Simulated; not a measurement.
Breaking the C1–N2 bond in CH5N (SMILES CN) (multiplicity 1 held, fragments rigid). Energies count from the point at 1.462 Å.
Geometry at that point (charge 0, multiplicity 1):
```tsv
atom	x (Å)	y (Å)	z (Å)
C	-0.7001	0.0675	0.0714
N	0.7368	-0.0489	-0.1749
H	-1.2330	-0.6314	-0.5754
H	-1.0303	1.0721	-0.1979
H	-1.0141	-0.1246	1.1067
H	1.0662	-0.9784	0.0564
H	1.2540	0.5997	0.4061
```

Restricted levels (R-, RO-) in cc, def2 and unpolarised 6-31G sets keep to the state of the molecule at rest. Unrestricted levels (U-) break spin symmetry where that is lower. Active spaces are followed from a long bond inwards. Curves can end on different states.

Cores are frozen in the correlated methods.

The values were computed with an electronic-structure code (Gaussian orbitals).

```csv
level,energy at R = 4.680 Å (kJ/mol)
R-HF/cc-pVDZ,897.2
U-HF/cc-pVDZ,274.2
U-SCS-MP2/cc-pVDZ,409.9
R-CCSD/cc-pVDZ,491.9
U-CCSD/cc-pVDZ,390.0
R-CCSDT(Q)/cc-pVDZ,395.0
"CASSCF(2,2)/cc-pVDZ",[?]
"SC-NEVPT2 on CASSCF(2,2)/cc-pVDZ",411.2
"FIC-MRCISD+Q on CASSCF(2,2)/cc-pVDZ",393.4
```

At this distance R-CCSD (491.9 kJ/mol), like R-HF, ends too high: this is a failure of the method on a closed-shell reference, which cannot describe the two separating radicals, and not the bond's true energy.

Task: Some entries are withheld; supply them.

Result: 
- CASSCF(2,2)/cc-pVDZ, energy at R = 4.680 Å (kJ/mol): 339.2

Doubts at one or more of the structures used: a restricted determinant that unrestricted orbitals would lower (R-HF/cc-pVDZ, R-CCSD/cc-pVDZ, R-CCSDT(Q)/cc-pVDZ); a spin-contaminated determinant (U-HF/cc-pVDZ, U-SCS-MP2/cc-pVDZ, U-CCSD/cc-pVDZ); other coupled-cluster roots lie near (R-CCSD/cc-pVDZ, R-CCSDT(Q)/cc-pVDZ).

The program is an electronic-structure code.
